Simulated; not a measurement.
LuBrO:
```
CELL_PARAMETERS angstrom
      3.74817     0.00000     0.00000
      0.00000     3.74817     0.00000
      0.00000     0.00000     8.43610
ATOMIC_POSITIONS crystal
  Lu 0.00000 0.50000 0.36891
  Lu 0.50000 0.00000 0.63109
  Br 0.50000 0.00000 0.17430
  Br 0.00000 0.50000 0.82570
  O  0.00000 0.00000 0.50000
  O  0.50000 0.50000 0.50000
```

Relaxed with r²SCAN+D4. Special points in fractions of this cell's reciprocal vectors: Γ (0.000, 0.000, 0.000); X (0.000, 0.500, 0.000); M (0.500, 0.500, 0.000); Z (0.000, 0.000, 0.500); R (0.000, 0.500, 0.500); A (0.500, 0.500, 0.500).

Problem. List the band energies nearest the valence-band maximum at these points for DFT-r²SCAN+D4 with spin–orbit coupling with PAW potentials.

Solution. In eV from the valence-band maximum; about four levels below and three above (degenerate sets whole), none deeper than 8.9 eV; points with the same levels are listed once.

```tsv
k	below	above
Γ	-0.05 -0.05 0.00 0.00	4.72 4.72 4.92 4.92
X	-0.45 -0.45 -0.45 -0.45	6.12 6.12 6.12 6.12
M	-0.58 -0.58 -0.58 -0.58	5.24 5.24 5.24 5.24
Z	-0.36 -0.36 -0.22 -0.22	4.94 4.94 5.23 5.23
R	-0.43 -0.43 -0.43 -0.43	6.05 6.05 6.05 6.05
A	-0.58 -0.58 -0.58 -0.58	5.30 5.30 5.30 5.30
```

Space group P4/nmm. A phase with this formula and space group has been measured at room temperature (as given in COD 2214421: Acta Crystallographica Section E 63, i156 (2007)). The cell was relaxed with r²SCAN+D4 under the symmetry of its start; whether a distortion lowers the energy is not shown.

Potentials: the later of the program's two PAW sets.
